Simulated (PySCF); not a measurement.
# Li2⁺ with other numerical set-ups, part 3 of 4

PySCF 2.14.0; each run moves one setting of the base script, with the edits that it forces.

**5. 6-311++g** (core potential off)**

Variant 3 changes basis set: crenbl → 6-311++g**; core potential: on → off. The core potential changes with it: totals don't compare.

The input, input.py:

```python
from pyscf import gto, scf, mcscf

mol = gto.M(
    atom='Li 0 0 0; Li 0 0 2.67',
    basis='6-311++g**',
    charge=1,
    spin=1,
    symmetry=True,
    verbose=4,
)
mf = scf.ROHF(mol)
mf = mf.density_fit(auxbasis='def2-universal-jkfit')
mf = mf.newton()
mf.kernel()
mc = mcscf.CASSCF(mf, 2, 1)
mc.kernel()
mc.analyze()
mf.dip_moment()
print('orbital energies (hartree):', mf.mo_energy[..., max(0, mol.nelec[1]-3):mol.nelec[0]+3].round(4))
```

Command:

```sh
$ OMP_NUM_THREADS=1 python input.py
```

Log:

```text
[... 4 set-up lines left out, the same as in an earlier log ...]
[INPUT] num. electrons = 5
[... 8 set-up lines left out, the same as in an earlier log ...]
nuclear repulsion = 1.78374340759551
[... 5 set-up lines left out, the same as in an earlier log ...]
num. orbitals of irrep A1g = 10
num. orbitals of irrep E1gx = 5
num. orbitals of irrep E1gy = 5
num. orbitals of irrep A1u = 10
num. orbitals of irrep E1uy = 5
num. orbitals of irrep E1ux = 5
num. orbitals of irrep E2gx = 1
num. orbitals of irrep E2gy = 1
num. orbitals of irrep E2uy = 1
num. orbitals of irrep E2ux = 1
number of shells = 20
number of NR pGTOs = 70
number of NR cGTOs = 44
basis = 6-311++g**
ecp = {}
[... 1 set-up line left out, the same as in an earlier log ...]
    5 free electrons in irreps A1g E1gx E1gy A1u E1uy E1ux E2gx E2gy E2uy E2ux
[... 1 set-up line left out, the same as in an earlier log ...]
******** <class 'pyscf.soscf.newton_ah.SecondOrderDFSymAdaptedROHF'> ********
method = SecondOrderDFSymAdaptedROHF
[... 11 set-up lines left out, the same as in an earlier log ...]
num. doubly occ = 2  num. singly occ = 1
******** <class 'pyscf.df.df_jk.DFSymAdaptedROHF'> Newton solver flags ********
[... 19 set-up lines left out, the same as in an earlier log ...]
HOMO (A1g) = -0.163764560436407  LUMO (A1u) = -0.020409069034578
Initial guess E= -14.6828948556852  |g|= 0.0618261
macro= 0  E= -14.7093512234586  delta_E= -0.0264564  |g|= 0.0195949  2 KF 11 JK
macro= 1  E= -14.7093680118169  delta_E= -1.67884e-05  |g|= 0.000205036  2 KF 7 JK
macro= 2  E= -14.7093680118169  delta_E= -1.42109e-14  |g|= 2.6675e-06  1 KF 2 JK
Canonicalize SCF orbitals
macro X = 3  E=-14.7093680118169  |g|= 2.6675e-06  total 6 KF 24 JK
converged SCF energy = -14.7093680118169

******** <class 'pyscf.mcscf.df.DFSymAdaptedCASSCF'> ********
CAS (1e+0e, 2o), ncore = 2, nvir = 40
max_cycle_macro = 50
max_cycle_micro = 4
conv_tol = 1e-07
conv_tol_grad = None
orbital rotation max_stepsize = 0.02
orbital rotation threshold for CI restart = 0.01
augmented hessian ah_max_cycle = 30
augmented hessian ah_conv_tol = 1e-12
augmented hessian ah_linear dependence = 1e-14
augmented hessian ah_level shift = 1e-08
augmented hessian ah_start_tol = 2.5
augmented hessian ah_start_cycle = 3
augmented hessian ah_grad_trust_region = 3
kf_trust_region = 3
kf_interval = 4
ci_response_space = 4
ci_grad_trust_region = 3
with_dep4 0
natorb = False
canonicalization = True
sorting_mo_energy = False
ao2mo_level = 2
internal_rotation = False
******** <class 'pyscf.fci.direct_spin1_symm.FCISolver'> ********
max. cycles = 50
conv_tol = 1e-08
davidson only = False
linear dependence = 1e-12
level shift = 0.001
max iter space = 12
nroots = 1
pspace_size = 400
spin = None
CI wfn symmetry = None
DFCASCI/DFCASSCF: density fitting for JK matrix and 2e integral transformation
Symmetries of active orbitals: A1g A1u
Active space CI wfn symmetry = A1g
CASCI E = -14.7093680118169  S^2 = 0.7500000
Set conv_tol_grad to 0.000316228
macro iter   1 (  1 JK    1 micro), CASSCF E = -14.7093680118169  dE =  0.00000000e+00  S^2 = 0.7500000
               |grad[o]|=2.73e-06  |grad[c]|=2.78e-16  |ddm|=    0  |maxRot[o]|=    0
1-step CASSCF converged in   1 macro (  1 JK   1 micro) steps
CASSCF canonicalization
Density matrix diagonal elements [1. 0.]
CASSCF energy = -14.7093680118169
CASCI E = -14.7093680118169  E(CI) = -0.436243177553338  S^2 = 0.7500000
Natural occ [1. 0.]
Natural orbital (expansion on meta-Lowdin AOs) in CAS space
               #1        #2
0 Li 1s         -0.00916  -0.00586
0 Li 2s         -0.61566  -0.68155
0 Li 3s          0.08905  -0.07020
0 Li 4s         -0.10184   0.08215
0 Li 5s         -0.04336  -0.00155
0 Li 2px         0.00000   0.00000
0 Li 2py         0.00000   0.00000
0 Li 2pz         0.23479  -0.09855
0 Li 3px        -0.00000  -0.00000
0 Li 3py         0.00000   0.00000
0 Li 3pz         0.14297   0.03131
0 Li 4px         0.00000   0.00000
0 Li 4py        -0.00000  -0.00000
0 Li 4pz        -0.14412  -0.06732
0 Li 5px        -0.00000  -0.00000
0 Li 5py         0.00000   0.00000
0 Li 5pz        -0.01473  -0.06499
0 Li 3dxy        0.00000   0.00000
0 Li 3dyz       -0.00000   0.00000
0 Li 3dz^2       0.06437   0.06576
0 Li 3dxz        0.00000   0.00000
0 Li 3dx2-y2    -0.00000   0.00000
1 Li 1s         -0.00916   0.00586
1 Li 2s         -0.61566   0.68155
1 Li 3s          0.08905   0.07020
1 Li 4s         -0.10184  -0.08215
1 Li 5s         -0.04336   0.00155
1 Li 2px        -0.00000  -0.00000
1 Li 2py        -0.00000  -0.00000
1 Li 2pz        -0.23479  -0.09855
1 Li 3px         0.00000   0.00000
1 Li 3py        -0.00000  -0.00000
1 Li 3pz        -0.14297   0.03131
1 Li 4px        -0.00000  -0.00000
1 Li 4py         0.00000   0.00000
1 Li 4pz         0.14412  -0.06732
1 Li 5px         0.00000   0.00000
1 Li 5py        -0.00000  -0.00000
1 Li 5pz         0.01473  -0.06499
1 Li 3dxy       -0.00000  -0.00000
1 Li 3dyz        0.00000  -0.00000
1 Li 3dz^2       0.06437  -0.06576
1 Li 3dxz       -0.00000   0.00000
1 Li 3dx2-y2     0.00000  -0.00000
<mo_coeff-mcscf|mo_coeff-hf>  1      1        1.00000000
<mo_coeff-mcscf|mo_coeff-hf>  2      2        1.00000000
<mo_coeff-mcscf|mo_coeff-hf>  3      3        1.00000000
<mo_coeff-mcscf|mo_coeff-hf>  4      4        1.00000000
<mo_coeff-mcscf|mo_coeff-hf>  5      5        1.00000000
<mo_coeff-mcscf|mo_coeff-hf>  6      6        1.00000000
<mo_coeff-mcscf|mo_coeff-hf>  7      7        1.00000000
<mo_coeff-mcscf|mo_coeff-hf>  8      8        1.00000000
<mo_coeff-mcscf|mo_coeff-hf>  9      9        1.00000000
<mo_coeff-mcscf|mo_coeff-hf>  10     10       1.00000000
<mo_coeff-mcscf|mo_coeff-hf>  11     11       1.00000000
<mo_coeff-mcscf|mo_coeff-hf>  12     12       1.00000000
<mo_coeff-mcscf|mo_coeff-hf>  13     13       1.00000000
<mo_coeff-mcscf|mo_coeff-hf>  14     14       1.00000000
<mo_coeff-mcscf|mo_coeff-hf>  15     15       1.00000000
<mo_coeff-mcscf|mo_coeff-hf>  16     16       1.00000000
<mo_coeff-mcscf|mo_coeff-hf>  17     17       1.00000000
<mo_coeff-mcscf|mo_coeff-hf>  18     18       1.00000000
<mo_coeff-mcscf|mo_coeff-hf>  19     19       1.00000000
<mo_coeff-mcscf|mo_coeff-hf>  20     20       1.00000000
<mo_coeff-mcscf|mo_coeff-hf>  21     21       1.00000000
<mo_coeff-mcscf|mo_coeff-hf>  22     22       1.00000000
<mo_coeff-mcscf|mo_coeff-hf>  23     23       1.00000000
<mo_coeff-mcscf|mo_coeff-hf>  24     24       1.00000000
<mo_coeff-mcscf|mo_coeff-hf>  25     25       1.00000000
<mo_coeff-mcscf|mo_coeff-hf>  26     26       1.00000000
<mo_coeff-mcscf|mo_coeff-hf>  27     27       1.00000000
<mo_coeff-mcscf|mo_coeff-hf>  28     28       1.00000000
<mo_coeff-mcscf|mo_coeff-hf>  29     29       1.00000000
<mo_coeff-mcscf|mo_coeff-hf>  30     30       1.00000000
<mo_coeff-mcscf|mo_coeff-hf>  31     31       1.00000000
<mo_coeff-mcscf|mo_coeff-hf>  32     32       1.00000000
<mo_coeff-mcscf|mo_coeff-hf>  33     33       1.00000000
<mo_coeff-mcscf|mo_coeff-hf>  34     34       1.00000000
<mo_coeff-mcscf|mo_coeff-hf>  35     35       1.00000000
<mo_coeff-mcscf|mo_coeff-hf>  36     36       1.00000000
<mo_coeff-mcscf|mo_coeff-hf>  37     37       1.00000000
<mo_coeff-mcscf|mo_coeff-hf>  38     38       1.00000000
<mo_coeff-mcscf|mo_coeff-hf>  39     39       1.00000000
<mo_coeff-mcscf|mo_coeff-hf>  40     40       1.00000000
<mo_coeff-mcscf|mo_coeff-hf>  41     41       1.00000000
<mo_coeff-mcscf|mo_coeff-hf>  42     42       1.00000000
<mo_coeff-mcscf|mo_coeff-hf>  43     43       1.00000000
<mo_coeff-mcscf|mo_coeff-hf>  44     44       1.00000000
** Largest CI components **
  [alpha occ-orbitals] [beta occ-orbitals]            CI coefficient
  [0]                  []                              1.000000000000
 ** Mulliken pop on meta-lowdin orthogonal AOs  **
 ** Mulliken pop  **
pop of  0 Li 1s           1.99975
pop of  0 Li 2s           0.37935
pop of  0 Li 3s           0.00793
pop of  0 Li 4s           0.01037
pop of  0 Li 5s           0.00188
pop of  0 Li 2px          0.00000
pop of  0 Li 2py          0.00000
pop of  0 Li 2pz          0.05513
pop of  0 Li 3px          0.00000
pop of  0 Li 3py          0.00000
pop of  0 Li 3pz          0.02045
pop of  0 Li 4px          0.00000
pop of  0 Li 4py          0.00000
pop of  0 Li 4pz          0.02077
pop of  0 Li 5px          0.00000
pop of  0 Li 5py          0.00000
pop of  0 Li 5pz          0.00022
pop of  0 Li 3dxy         0.00000
pop of  0 Li 3dyz         0.00000
pop of  0 Li 3dz^2        0.00414
pop of  0 Li 3dxz         0.00000
pop of  0 Li 3dx2-y2      0.00000
pop of  1 Li 1s           1.99975
pop of  1 Li 2s           0.37935
pop of  1 Li 3s           0.00793
pop of  1 Li 4s           0.01037
pop of  1 Li 5s           0.00188
pop of  1 Li 2px          0.00000
pop of  1 Li 2py          0.00000
pop of  1 Li 2pz          0.05513
pop of  1 Li 3px          0.00000
pop of  1 Li 3py          0.00000
pop of  1 Li 3pz          0.02045
pop of  1 Li 4px          0.00000
pop of  1 Li 4py          0.00000
pop of  1 Li 4pz          0.02077
pop of  1 Li 5px          0.00000
pop of  1 Li 5py          0.00000
pop of  1 Li 5pz          0.00022
pop of  1 Li 3dxy         0.00000
pop of  1 Li 3dyz         0.00000
pop of  1 Li 3dz^2        0.00414
pop of  1 Li 3dxz         0.00000
pop of  1 Li 3dx2-y2      0.00000
 ** Mulliken atomic charges  **
charge of    0Li =      0.50000
charge of    1Li =      0.50000
Mulliken spin population analysis on meta-Lowdin AOs:
 ** Mulliken pop on meta-lowdin orthogonal AOs  **
 ** Mulliken pop  **
pop of  0 Li 1s           0.00008
pop of  0 Li 2s           0.37903
pop of  0 Li 3s           0.00793
pop of  0 Li 4s           0.01037
pop of  0 Li 5s           0.00188
pop of  0 Li 2px          0.00000
pop of  0 Li 2py          0.00000
pop of  0 Li 2pz          0.05513
pop of  0 Li 3px          0.00000
pop of  0 Li 3py          0.00000
pop of  0 Li 3pz          0.02044
pop of  0 Li 4px          0.00000
pop of  0 Li 4py          0.00000
pop of  0 Li 4pz          0.02077
pop of  0 Li 5px          0.00000
pop of  0 Li 5py          0.00000
pop of  0 Li 5pz          0.00022
pop of  0 Li 3dxy         0.00000
pop of  0 Li 3dyz         0.00000
pop of  0 Li 3dz^2        0.00414
pop of  0 Li 3dxz         0.00000
pop of  0 Li 3dx2-y2      0.00000
pop of  1 Li 1s           0.00008
pop of  1 Li 2s           0.37903
pop of  1 Li 3s           0.00793
pop of  1 Li 4s           0.01037
pop of  1 Li 5s           0.00188
pop of  1 Li 2px          0.00000
pop of  1 Li 2py          0.00000
pop of  1 Li 2pz          0.05513
pop of  1 Li 3px          0.00000
pop of  1 Li 3py          0.00000
pop of  1 Li 3pz          0.02044
pop of  1 Li 4px          0.00000
pop of  1 Li 4py          0.00000
pop of  1 Li 4pz          0.02077
pop of  1 Li 5px          0.00000
pop of  1 Li 5py          0.00000
pop of  1 Li 5pz          0.00022
pop of  1 Li 3dxy         0.00000
pop of  1 Li 3dyz         0.00000
pop of  1 Li 3dz^2        0.00414
pop of  1 Li 3dxz         0.00000
pop of  1 Li 3dx2-y2      0.00000
 ** Mulliken atomic charges  **
charge of    0Li =      2.50000
charge of    1Li =      2.50000
spop of 0 Li 1s         0.00008
spop of 0 Li 2s         0.37903
spop of 0 Li 3s         0.00793
spop of 0 Li 4s         0.01037
spop of 0 Li 5s         0.00188
spop of 0 Li 2px        0.00000
spop of 0 Li 2py        0.00000
spop of 0 Li 2pz        0.05513
spop of 0 Li 3px        0.00000
spop of 0 Li 3py        0.00000
spop of 0 Li 3pz        0.02044
spop of 0 Li 4px        0.00000
spop of 0 Li 4py        0.00000
spop of 0 Li 4pz        0.02077
spop of 0 Li 5px        0.00000
spop of 0 Li 5py        0.00000
spop of 0 Li 5pz        0.00022
spop of 0 Li 3dxy       0.00000
spop of 0 Li 3dyz       0.00000
spop of 0 Li 3dz^2      0.00414
spop of 0 Li 3dxz       0.00000
spop of 0 Li 3dx2-y2    0.00000
spop of 1 Li 1s         0.00008
spop of 1 Li 2s         0.37903
spop of 1 Li 3s         0.00793
spop of 1 Li 4s         0.01037
spop of 1 Li 5s         0.00188
spop of 1 Li 2px        0.00000
spop of 1 Li 2py        0.00000
spop of 1 Li 2pz        0.05513
spop of 1 Li 3px        0.00000
spop of 1 Li 3py        0.00000
spop of 1 Li 3pz        0.02044
spop of 1 Li 4px        0.00000
spop of 1 Li 4py        0.00000
spop of 1 Li 4pz        0.02077
spop of 1 Li 5px        0.00000
spop of 1 Li 5py        0.00000
spop of 1 Li 5pz        0.00022
spop of 1 Li 3dxy       0.00000
spop of 1 Li 3dyz       0.00000
spop of 1 Li 3dz^2      0.00414
spop of 1 Li 3dxz       0.00000
spop of 1 Li 3dx2-y2    0.00000
Mulliken atomic spins:
spin of  0Li =      0.50000
spin of  1Li =      0.50000

WARN: System has nonzero charge 1; the dipole moment is origin-dependent.
Location of origin: [0. 0. 0.]

Dipole moment(X, Y, Z, Debye):  0.00000,  0.00000,  6.41228
orbital energies (hartree): [-2.6747 -2.6743 -0.2739 -0.1264 -0.1124 -0.1124]
```

Run time: 1.2 s. Hardware: 1 thread of Intel Xeon Platinum 8375C at 2.90GHz, shared host.

Result: E(SCF) = -14.709368 Eh, 3 macro-iterations, E(CAS) − E(SCF) = 0.00000 Eh.

Natural occupations of the active orbitals: 1.00, 0.00. All lie within 0.1 of a whole number.

(Part 3 of 4 ends here.)
